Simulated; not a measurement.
System: beryllium atom, Be, net charge 0, singlet state.

Parts of the frozen-core correlation energy in def2-QZVPP (unnamed code hartree). Frozen orbitals: 1; correlated occupied orbitals by spin: 1 and 1; virtual: 34 and 34. Spin-orbit coupling is left out. No relativistic terms. The restricted reference is unstable.

```
term                           value
-------------------------  ---------
reference (HF)             -14.57300
MP2 opposite-spin                ___
MP2 same-spin                    ___
CCSD correlation            -0.04556
(T)                              ___
T1 diagnostic                  0.021
largest doubles amplitude      0.116
```

**Question.** Some entries are withheld; supply them.

**Answer.** 
- MP2 opposite-spin, value: -0.02808
- MP2 same-spin, value: 0.00000
- (T), value: 0.00000
